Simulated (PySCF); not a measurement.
System: rock-salt NaF. Method: MP2 (PySCF, GTH pseudopotentials, Gaussian basis).

The cell has the measured lattice parameters. Conventional cell: a = 4.6329 Å, b = 4.6329 Å, c = 4.6329 Å, α = 90.00°, β = 90.00°, γ = 90.00°.

The correlation energy at a fixed k mesh 2×2×2:

| basis | value (eV/atom) |
|---|---|
| DZ | -2.7984 |
| TZ | -4.5658 |
| QZ | -5.8383 |

Question: Taking the value to converge with the cardinal number X as X^(−3), extrapolate from the last two rows.

Answer: With y = y∞ + c/w and weights w = 27 and 64 for the last two rows, y∞ = (w2 y2 − w1 y1)/(w2 − w1) = (64 × -5.8383 − 27 × -4.5658)/37 = -6.7669 eV/atom, which lies 0.9286 beyond the last row. Successive pairs of rows give -5.3100, -6.7669. These differ by more than 1 eV/atom, and the steps between rows shrink far more slowly than X^(−3) would have them. The rows don't yet follow the assumed law, so the result is a rough estimate and not a converged basis-set limit.

The other settings are not extrapolated, so this is an estimate of the limit in one setting alone.
